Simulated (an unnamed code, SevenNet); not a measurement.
## 1T (CdI2-type) ZrS2: volume per atom by level of theory

No measured value is used here.

```
level (code)            value (Å³/atom)
----------------------  ---------------
SevenNet-0                        26.30
LDA (unnamed code)                      21.09
PBE (unnamed code)                      26.54
PBEsol-D3(BJ) (unnamed code)            20.48
rVV10 (unnamed code)                    23.07
r²SCAN-D4 (unnamed code)                23.20
HSE06-D3(BJ) (unnamed code)             21.37
PBE0-D4 (unnamed code)                  22.33
```

SevenNet-0: it was trained on PBE and PBE+U data without a dispersion term, and its cell is nearly PBE's, with the same wide spacing of the layers. LDA: LDA has no dispersion term either, though it tends to give short spacings of layers, chains or molecules. PBE: the layers relax far apart, into a shallow minimum (the fitted bulk modulus is only about 2 GPa). PBE: the cell comes from a level without a dispersion term, which matters for the spacing of layers, chains or molecules. Cutoffs and k meshes differ between the levels. The unnamed code's density-functional and Hartree–Fock values are scalar-relativistic unless marked +SOC, with PAW data made under PBE.

Machine-learned potentials (SevenNet-0) are trained on DFT data: a solid inside that data is no test of them.

The unnamed code is a quantum-chemistry and plane-wave program.
